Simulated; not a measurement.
The structure below was handed to an optimiser as a first guess. Hydrogen cyanide (intended: SMILES C#N), all coordinates scaled by 1.25.

```xyz
3

C     -0.0324    -0.0014     0.0004
N      1.3890     0.0176     0.0112
H     -1.3566    -0.0162    -0.0116
```
Charge 0, spin multiplicity 1.

Level of theory: frozen-core CCSD(T)/def2-TZVP, restricted.

After 7 energy evaluations the energy has fallen by 69.4 kcal/mol and the intended bonds are there. Against the start: Newly counted as bonds: C1–H3 (1.32 → 1.07 Å). The end point (C∞v): minimum.

Final geometry:
Bonds (Å): C1–N2 1.159, C1–H3 1.070; angles (°): N2–C1–H3 180.0.

Bonds are judged by distance (1.2 times the sum of covalent radii, 1.32 for bridging hydrogen, 1.5 where pieces are held stiffly; atoms across a flat four-ring of two O, N, S or halogen bridges, and doubly bridged s-block atoms, are not joined).
